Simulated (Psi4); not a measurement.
# C2H6Si (SMILES CC[SiH]) at BLYP/cc-pVDZ

What is the vertical singlet–triplet gap of C2H6Si at BLYP/cc-pVDZ? 

The calculation is run with Psi4 1.11.

## Step 1: The system as given

C2H6Si has 9 atoms, charge 0, and is taken as a singlet. SMILES: `CC[SiH]`. The shape is that of a PBE0-D4/def2-TZVP optimisation. This is one conformer, not always the lowest.

Bond lengths: C1–C2 1.523 Å, C2–Si3 1.891 Å, C1–H4 1.094 Å, C1–H5 1.093 Å, C1–H6 1.092 Å, C2–H7 1.095 Å, C2–H8 1.111 Å, Si3–H9 1.532 Å. Some angles: C1–C2–Si3 121.0°, C1–C2–H7 111.7°, C1–C2–H8 109.8°, Si3–C2–H7 110.3°, Si3–C2–H8 97.9°, C2–C1–H4 112.0°, C2–C1–H5 111.1°, C2–C1–H6 111.0°, C2–Si3–H9 94.7°, H7–C2–H8 104.1°.

## Step 2: The energy at BLYP/cc-pVDZ

Contents of calc.py:

```python
import psi4

psi4.set_memory('2200 MB')
psi4.set_num_threads(1)
psi4.set_output_file('run.log', False)

molecule = psi4.geometry("""
0 1
C     -0.593600     0.495600    -0.562700
C      0.423400    -0.563800    -0.158900
Si     1.475100    -0.358700     1.398700
H     -1.208900     0.173100    -1.407700
H     -0.098000     1.423000    -0.860500
H     -1.258400     0.736300     0.269500
H      1.051000    -0.864800    -1.004300
H     -0.103000    -1.497700     0.133400
H      0.401100     0.410600     2.175300
units angstrom
symmetry c1
""")

psi4.set_options({
    'puream': True,
    'e_convergence': 1e-09,
    'd_convergence': 1e-08,
    'scf_type': 'pk',
    'dft_radial_points': 99,
    'dft_spherical_points': 590,
})

result = psi4.energy("blyp/cc-pVDZ")
print('E =', round(result, 9))
```

Run with:

```console
$ python calc.py
```

run.log:

```text
[...]
  Running in c1 symmetry.
[...]
  Nuclear repulsion =   95.800476581944153
[...]
  Multiplicity = 1
[...]
  Nalpha       = 16
  Nbeta        = 16
[...]
    Number of basis functions: 76
[...]
   @RKS iter   1:  -368.68024466078117   -3.12456e-02   1.23226e-02 ADIIS/DIIS
[...]
   @RKS iter  13:  -369.18234743905680   -4.77485e-12   3.03616e-09 DIIS
[...]
    Orbital Energies [Eh]
    ---------------------
    Doubly Occupied:
       1A    -65.493227     2A     -9.919563     3A     -9.914717
       4A     -5.057493     5A     -3.484187     6A     -3.474804
       7A     -3.471198     8A     -0.680643     9A     -0.556906
      10A     -0.425255    11A     -0.389671    12A     -0.353097
      13A     -0.328567    14A     -0.304798    15A     -0.251742
      16A     -0.182073
[...]
  @RKS Final Energy:  -369.18234743905680
   => Energetics <=
    Nuclear Repulsion Energy =             95.8004765819441531
    One-Electron Energy =                -697.1362699138106791
    Two-Electron Energy =                 266.0475543485978847
    DFT Exchange-Correlation Energy =     -33.8941084557881425
    Empirical Dispersion Energy =           0.0000000000000000
    VV10 Nonlocal Energy =                  0.0000000000000000
    Total Energy =                       -369.1823474390567981
[...]
 Multipole Moments:
 ------------------------------------------------------------------------------------
     Multipole            Electronic (a.u.)      Nuclear  (a.u.)        Total (a.u.)
 ------------------------------------------------------------------------------------
 L = 1.  Multiply by 2.5417464519 to convert [e a0] to [Debye]
 Dipole X            :          4.4972700           -4.8060404           -0.3087704
 Dipole Y            :         -1.3839085            1.3678035           -0.0161050
 Dipole Z            :          3.1465142           -3.5177048           -0.3711906
 Magnitude           :                                                    0.4830952
[...]
```

Standard output:

```text
E = -369.182347439
```

Wall time 18 s (1 thread of Intel Xeon Platinum 8488C (Sapphire Rapids), shared host); peak memory 1.5 GiB.

## Step 3: The triplet: energy and forces at UBLYP/cc-pVDZ

Contents of calc.in:

```
memory 2200 MB

molecule {
  0 3
  C
  C 1 1.523047
  Si 2 1.89057 1 120.95915
  H 1 1.093904 2 112.04433 3 -172.59996
  H 1 1.092875 4 107.14328 2 122.07413
  H 1 1.091995 5 107.25916 4 -115.90627
  H 2 1.095073 1 111.66655 6 176.02015
  H 2 1.111173 7 104.09712 1 118.34492
  H 3 1.532451 2 94.70986 7 164.89204
  units angstrom
  symmetry c1
  no_reorient
  no_com
}

set {
  basis cc-pVDZ
  reference uks
  puream true
  e_convergence 1e-09
  d_convergence 1e-08
  scf_type pk
  dft_radial_points 99
  dft_spherical_points 590
  maxiter 100
}

E, wfn = gradient("blyp", return_wfn=True)
oeprop(wfn, "MAYER_INDICES", "LOWDIN_CHARGES", "MULLIKEN_CHARGES", title="BLYP")
```

Run with:

```console
$ psi4 calc.in calc.out -n 1
```

calc.out (excerpt; [...] marks lines left out):

```text
[...]
  Running in c1 symmetry.
[...]
  Nuclear repulsion =   95.800479022826323
[...]
  Multiplicity = 3
[...]
  Nalpha       = 17
  Nbeta        = 15
[...]
    Number of basis functions: 76
[...]
   @UKS iter   1:  -368.62017549730962    2.88235e-02   1.23696e-02 ADIIS/DIIS
[...]
   @UKS iter  14:  -369.13229595921683   -5.74119e-12   3.96622e-09 DIIS
[...]
   @S^2 Observed:                2.001540575E+00
[...]
  @UKS Final Energy:  -369.13229595921683
   => Energetics <=
    Nuclear Repulsion Energy =             95.8004790228263232
    One-Electron Energy =                -696.9708562919363430
    Two-Electron Energy =                 265.9237961534031456
    DFT Exchange-Correlation Energy =     -33.8857148435098807
    Empirical Dispersion Energy =           0.0000000000000000
    VV10 Nonlocal Energy =                  0.0000000000000000
    Total Energy =                       -369.1322959592168331
[...]
 Multipole Moments:
[...]
  -Total Gradient:
     Atom            X                  Y                   Z
    ------   -----------------  -----------------  -----------------
       1        0.005547512275     0.013472503900    -0.003778069707
       2       -0.003726971146    -0.031178154663    -0.016301894278
       3       -0.003752543513     0.016673165464     0.020296142032
       4       -0.002773023909    -0.010962344392     0.000788035360
       5        0.009619163138     0.004159049073     0.005050776901
       6       -0.008456929603     0.006020322965     0.005478843670
       7        0.007712578151    -0.007889313670    -0.001581646265
       8       -0.002802716548    -0.005749035893     0.002036562509
       9       -0.001365765786     0.015454323816    -0.011988025266
[...]
  Mulliken Charges: (a.u.)
   Center  Symbol    Alpha    Beta     Spin     Total
       1     C     2.99517  2.97281  0.02236  0.03203
       2     C     3.09096  2.99486  0.09611 -0.08582
       3    SI     7.87654  6.10978  1.76676  0.01367
       4     H     0.50418  0.48192  0.02226  0.01390
       5     H     0.49329  0.48982  0.00347  0.01689
       6     H     0.49154  0.49283 -0.00129  0.01564
       7     H     0.49397  0.49595 -0.00198  0.01008
       8     H     0.49099  0.47283  0.01816  0.03618
       9     H     0.56336  0.48921  0.07415 -0.05256
   Total alpha = 17.00000, Total beta = 15.00000, Total charge = -0.00000
[...]
```

It took 39 s on 1 thread of Intel Xeon Platinum 8488C (Sapphire Rapids), shared host; peak memory 1.5 GiB.

## Step 4: Outcome

Level: BLYP/cc-pVDZ.

| quantity | value |
| --- | --- |
| singlet: total energy | -369.18235 Eh |
| singlet: dipole moment | 1.23 D |
| singlet: HOMO energy | -4.95 eV |
| singlet: LUMO energy | -3.10 eV |
| singlet: HOMO–LUMO gap | 1.85 eV |
| triplet: total energy | -369.13230 Eh |
| triplet: dipole moment | 1.12 D |
| triplet: HOMO energy (highest over α and β) | -3.61 eV |
| triplet: ⟨S²⟩ | 2.002 |
| triplet: largest force on an atom | 1.819 eV/Å |
| vertical energy of the triplet above the singlet | 1.362 eV |

In words: At this shape the triplet lies 1.36 eV (31 kcal/mol) above the singlet. Mulliken charges (triplet) run from -0.09 on C2 to +0.04 on H8; they depend strongly on the basis.
